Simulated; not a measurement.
Input file:

```yaml
crystal:
  periodic: [false, false, false]
  atoms:
    - {symbol: Ge, position_ang: [0.002331, 0.259275, 2.334391]}
    - {symbol: Si, position_ang: [0.001494, 0.359409, -1.020953]}
    - {symbol: N, position_ang: [0.049508, 0.262727, 0.569901]}
    - {symbol: H, position_ang: [-0.053333, -0.881411, -1.883338]}
basis:
  gaussian: {orbitals: cc-pVDZ}
magnetization: {spin_polarized: false, initial_magnetization: 2}
hamiltonian: {xc: {name: PBE}}
correlation: {method: ccsd, electrons: outside_noble_gas, diis_vectors: 4}
accuracy: high
scf: {lower_state_search: off}
```

```sh
$ dft run in.yaml --threads 1 --pin off --events-out ev --progress --plain --max-ram 2393MiB
```

Log:

```
these checks for a lower state are left out or cut short: stability, starts, cluster_reference, orbital_swaps, neighbouring_geometries, increment
1309 factors; integrals over basis functions are off by at most 4.4e-9 eV
mean field evaluation 1: about -65871.2068 eV, gradient 7.6e1 eV
mean field evaluation 2: about -65871.2042 eV, gradient 7.6e1 eV
mean field evaluation 4: about -65877.0237 eV, gradient 4.3e1 eV
mean field evaluation 8: about -65884.6294 eV, gradient 2.4e0 eV
mean field evaluation 16: about -65884.6742 eV, gradient 4.0e-3 eV
mean field -65884.67417508 eV, -2421.2171176980 hartree, gradient 5.7e-8 eV, S^2 2.000000; 0 other end points of the search recorded, 0 dependent functions left out
20 core orbitals not correlated: weight in the atoms' cores, before any rotation towards them, 0.997 or more for the frozen orbitals, at most 0.002 for the correlated occupied ones
reference -65829.01114470 eV, -2419.1715390613 hartree; 8, 6 occupied and 36, 38 virtual orbitals, 1309 factors
second order -9.57612433 eV of doubles, -0.64965635 eV of singles
cycle   1  -9.35780425 eV  change    8.6e-1 eV  update   1.5e-1
cycle   2  -9.88073877 eV  change   -5.2e-1 eV  update   7.7e-2
cycle   3  -10.03434816 eV  change   -1.5e-1 eV  update   2.1e-2
cycle   4  -10.04789721 eV  change   -1.4e-2 eV  update   9.0e-3
cycle   5  -10.05370599 eV  change   -5.8e-3 eV  update   4.5e-3
...
cycle  26  -10.05519359 eV  change   -2.2e-8 eV  update   6.4e-8
cycle  27  -10.05519371 eV  change   -1.1e-7 eV  update   1.3e-7
cycle  28  -10.05519366 eV  change    4.7e-8 eV  update   4.9e-8
cycle  29  -10.05519367 eV  change   -1.2e-8 eV  update   2.4e-8
cycle  30  -10.05519366 eV  change    8.7e-9 eV  update   1.4e-8
cycle  31  -10.05519367 eV  change   -2.4e-9 eV  update   8.7e-9
cycle  32  -10.05519367 eV  change   -1.1e-9 eV  update   5.2e-9
cycle  33  -10.05519367 eV  change   -1.7e-9 eV  update   3.1e-9
cycle  34  -10.05519367 eV  change   6.2e-11 eV  update   1.8e-9
cycle  35  -10.05519367 eV  change   6.9e-11 eV  update   1.0e-9
Total energy: -65839.06633837 eV, -2419.5410606130 hartree
Checks for a lower state left out: stability, starts, cluster_reference, orbital_swaps, neighbouring_geometries, increment
```

Ran on 1 thread of Arm Neoverse V1, shared host: 11 s wall, 0.24 GiB peak host memory.
